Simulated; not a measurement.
A run for the program: R-BHLYP/def2-TZVPPD on CH2O (SMILES C=O). Files ending in .json are basis or fitting sets from the Basis Set Exchange.

Input:
```yaml
crystal:
  periodic: [false, false, false]
  atoms:
    - {symbol: C, position_ang: [-0.25731988, 0.06781732, 3.78620685]}
    - {symbol: O, position_ang: [0.84738811, -0.35211352, 3.58120548]}
    - {symbol: H, position_ang: [-0.64738159, 0.21162252, 4.81217635]}
    - {symbol: H, position_ang: [-0.94452599, 0.33378955, 2.96079003]}
basis:
  gaussian:
    orbitals: def2-TZVPPD.json
hamiltonian:
  xc: {name: BHLYP}
scf: {lower_state_search: off}
```

It printed:

```
WARN dft: RAYON_NUM_THREADS=1 ignored (pool sized by the plan → 1); use --threads N
Functional definition: BHLYP
these checks for a lower state are left out or cut short: stability, starts, cluster_reference, orbital_swaps, neighbouring_geometries, increment
integrals: 0.02 GiB planned
554 factors; their error is unknown
mean field: 0.26 GiB planned
mean field evaluation 1: about -3112.8914 eV, gradient 3.8e1 eV
mean field evaluation 2: about -3110.5263 eV, gradient 5.3e1 eV
mean field evaluation 4: about -3115.3553 eV, gradient 1.5e0 eV
mean field evaluation 8: about -3115.3771 eV, gradient 5.2e-2 eV
mean field -3115.37706824 eV, -114.4879955793 hartree, gradient 2.0e-6 eV, S^2 0.000000; 0 other end points of the search recorded, 0 dependent functions left out
reference -3115.37720484 eV, -114.4880005994 hartree; 8, 8 occupied and 103, 103 virtual orbitals, 554 factors
Total energy: -3115.37720484 eV, -114.4880005994 hartree
Checks for a lower state left out: stability, starts, cluster_reference, orbital_swaps, neighbouring_geometries, increment
```

The calculation finished and met its thresholds.

Cost: around 0.3 core-seconds (rough).
